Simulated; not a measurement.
The input, for the program:

```yaml
crystal:
  periodic: [false, false, false]
  atoms:
    - {symbol: Al, position_ang: [0.000000, 0.000000, 0.000000]}
    - {symbol: O, position_ang: [0.000000, 0.000000, -1.645900]}
    - {symbol: O, position_ang: [0.000000, 0.000000, 1.645900]}
basis:
  gaussian: {orbitals: cc-pVDZ}
magnetization: {spin_polarized: false, initial_magnetization: 1}
correlation: {method: bccd_t, electrons: valence}
accuracy: high
output: {forces: true}
```

```sh
$ dft run in.yaml --threads 1 --pin off --events-out ev --progress --plain --max-ram 2393MiB
```

Log:

```
872 factors; integrals over basis functions are off by at most 3.4e-9 eV
mean field evaluation 1: about -10649.9765 eV, gradient 4.0e1 eV
mean field evaluation 2: about -10650.0107 eV, gradient 4.1e1 eV
mean field evaluation 4: about -10653.9056 eV, gradient 2.1e0 eV
mean field evaluation 8: about -10653.9720 eV, gradient 2.6e-1 eV
mean field evaluation 16: about -10653.9727 eV, gradient 2.6e-3 eV
mean field evaluation 32: about -10655.3289 eV, gradient 4.5e-7 eV
mean field evaluation 64: about -10655.3289 eV, gradient 1.1e-2 eV
mean field evaluation 96: about -10653.9727 eV, gradient 4.3e-7 eV
mean field evaluation 128: about -10653.5438 eV, gradient 2.4e0 eV
mean field evaluation 160: about -10654.6621 eV, gradient 5.1e0 eV
...
mean field -10655.32886494 eV, -391.5761133453 hartree, gradient 1.3e-8 eV, S^2 0.750000; 12 other end points of the search recorded, 0 dependent functions left out
...
determinant -10655.32886494 eV, -391.5761133453 hartree, with singles and doubles -10666.47690013 eV, -391.9857960819 hartree
determinant -10654.12108598 eV, -391.5317282871 hartree, with singles and doubles -10665.43165157 eV, -391.9473839058 hartree
determinant -10653.97272105 eV, -391.5262759766 hartree, with singles and doubles -10666.48784080 eV, -391.9861981441 hartree
determinant -10653.15560477 eV, -391.4962475072 hartree, with singles and doubles -10665.59173392 eV, -391.9532668237 hartree
determinant -10653.01568303 eV, -391.4911054781 hartree, with singles and doubles -10665.55523508 eV, -391.9519255161 hartree
determinant -10655.32886494 eV, -391.5761133453 hartree, with singles and doubles -10666.52083347 eV, -391.9874106026 hartree
determinant -10653.97272105 eV, -391.5262759766 hartree, with singles and doubles -10666.47805259 eV, -391.9858384341 hartree
...
7 core orbitals not correlated: weight in the atoms' cores, before any rotation towards them, 1.000 or more for the frozen orbitals, at most 0.000 for the correlated occupied ones
reference -10653.97272105 eV, -391.5262759766 hartree; 8, 7 occupied and 31, 32 virtual orbitals, 872 factors
second order -12.57526835 eV of doubles, -0.39775386 eV of singles
...
cycle  18  -12.44366369 eV  change   -1.8e-7 eV  update   7.2e-8
cycle  19  -12.44366373 eV  change   -3.9e-8 eV  update   3.9e-8
cycle  20  -12.44366314 eV  change    5.9e-7 eV  update   7.0e-8
cycle  21  -12.44366302 eV  change    1.1e-7 eV  update   3.8e-8
cycle  22  -12.44366304 eV  change   -2.1e-8 eV  update   1.8e-8
cycle  23  -12.44366305 eV  change   -3.5e-9 eV  update   1.0e-8
cycle  24  -12.44366304 eV  change    9.3e-9 eV  update   5.1e-9
cycle  25  -12.44366303 eV  change    3.8e-9 eV  update   2.3e-9
cycle  26  -12.44366303 eV  change   9.2e-10 eV  update  9.8e-10
cycle  27  -12.44366303 eV  change   3.7e-10 eV  update  5.0e-10
perturbative correction -0.63247581 eV, -0.0232430574 hartree
WARN: these amplitudes may be one of several solutions (largest doubles amplitude 0.11, level shift 12.15 eV)
the calculation of the forces begins
Total energy: -10667.04885990 eV, -392.0068152158 hartree
Atom 0 at     0.000000     0.000000     0.000000 Å, force     0.000000     0.000000     0.000000 eV/Å
Atom 1 at     0.000000     0.000000    -1.645900 Å, force    -0.000000    -0.000000    -1.976485 eV/Å
Atom 2 at     0.000000     0.000000     1.645900 Å, force    -0.000000    -0.000000     1.976485 eV/Å
Dipole moment:    -0.000000    -0.000000    -0.000000 e Å
```

Forces (eV/Å):
```
Al   0.000  0.000  0.000
O    0.000  0.000 -1.976
O    0.000  0.000  1.976
```

Ran on 1 thread of Arm Neoverse V1, shared host: 32 s wall, 0.31 GiB peak host memory.
